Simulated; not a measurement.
**GaB, triplet along the distance B1-Ga2**

Starting geometry (PBE0/def2-TZVP stationary point for this spin):

```xyz
2

B     0.0000    0.0000    0.0000
Ga    0.0000    0.0000    2.0332
```

From there Ga2 moves along the line of the two atoms named below, all else staying in place; atoms are numbered as listed. Energies are in eV, counted from the starting geometry at the same level.

Basis cc-pVDZ. Only valence electrons are correlated (noble-gas cores and the filled d shells of p-block atoms frozen). R marks a restricted (for open shells ROHF) determinant, U an unrestricted one. No spin–orbit coupling is included, and no scalar relativity.

Unrestricted rows (U) aren't spin-pure: their determinants' ⟨S²⟩ exceeds S(S+1) by up to 0.75, so they mix in states of higher spin, at the starting point too. Coupled cluster chose its determinant by a search with trial CCSD, here up to 0.52 eV above the lowest Hartree–Fock solution of its kind. The reference follows the lowest state, whose symmetry changes from Σ⁻ or Δ to Π between 2.033 and 2.210.

Full CI is exact within this basis and frozen core; it isn't the basis-set limit. The frozen core follows each run's orbitals, which can shift R against U totals by a few meV for light atoms and by up to 0.1 eV past Ca.

```
distance B1-Ga2 (Å)  full CI  unpaired electrons (full CI)  error RCCSD  error UCCSD  error UCCSD(T)  error RCCSDT  error RCCSDT(Q)  error UCCSDT(Q)
              1.656    1.671                          2.32        0.000        0.021           0.063         0.000            0.001            0.002
              1.835    0.415                          2.29        0.004        0.035           0.061         0.000            0.000            0.001
              2.033    0.000                          2.26        0.000        0.000           0.000         0.000            0.000            0.000
              2.210    0.031                          2.12       -0.121       -0.140          -0.030        -0.013           -0.002           -0.003
              2.542    0.173                          2.13       -0.102       -0.123          -0.019        -0.011           -0.002           -0.002
              2.808    0.470                          2.14       -0.082       -0.099           0.000        -0.009           -0.002           -0.002
              3.242    0.931                          2.18      -0.012*       -0.071           0.053       -0.005*          -0.001*            0.000
              3.825    1.297                          2.28       -0.124       -0.141           0.032         0.007            0.004            0.008
              4.530    1.470                          2.38       -0.198       -0.217          -0.030         0.002            0.012            0.014
              5.565    1.539                          2.41       -0.229       -0.249          -0.059        -0.013            0.003            0.002
              7.012    1.557                          2.33       -0.237       -0.256          -0.066        -0.019           -0.002           -0.004
```

An asterisk marks runs whose energy the program itself flagged as in doubt.

Unpaired electrons are Σ n²(2−n)² over natural occupations. Errors are those of relative energies. In total energy the starting point itself misses full CI by: RCCSD 0.294, UCCSD 0.306, UCCSD(T) 0.080, RCCSDT 0.020, RCCSDT(Q) 0.003, UCCSDT(Q) 0.001 eV.

Spread of the error over the points with a reference, to 7.012 Å (largest less smallest): RCCSDT(Q) 0.014, UCCSDT(Q) 0.018, RCCSDT 0.027, UCCSD(T) 0.128, RCCSD 0.240, UCCSD 0.291 eV.

Cost: 235 timed runs behind this (inputs of 2 atoms) needed 0.6 to 38 s of wall time each (median 6 s), on one thread of Arm Neoverse V2. For example: PBE0/cc-pVDZ (11 runs), 1.5 to 6.5 s each; PBE/cc-pVDZ (10 runs), 1.3 to 11 s each; CCSD(T)/cc-pVDZ (22 runs), 5.5 to 15 s each; CCSDT(Q)/cc-pVDZ (22 runs), 9 to 22 s each. Launch command: `dft run in.yaml --threads 1 --pin off --events-out ev --progress --plain --max-ram 2393MiB`. Each time covers all that its run computed. The hosts were shared, and the program was a development build.
